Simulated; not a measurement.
Breaking the C1–H2 bond in CH (multiplicity 2 held). Energies count from the point at 1.124 Å.


U- levels take the lowest unrestricted solution at each point, which mixes spins at long bonds. Active spaces are followed from rest. Full CI gives the lowest state of the spin. Curves can end on different states.

Cores are frozen in the correlated methods.

Run with an electronic-structure code (Gaussian basis) for Hartree–Fock, density functionals and correlated methods.

### Question
Give the energy at R = 4.494 Å at the level SC-NEVPT2 on CASSCF(5,5)/cc-pVTZ.

### Answer
3.39 eV

### Question
Give the energy at R = 4.494 Å at the level FCI/cc-pVTZ.

### Answer
3.54 eV

### Question
Estimate the energy at R = 4.494 Å that U-HF/cc-pVTZ returns for this input.

### Answer
2.54 eV

Doubts at one or more of the structures used: a spin-contaminated determinant (U-HF/cc-pVTZ).

The program is a first-principles code.
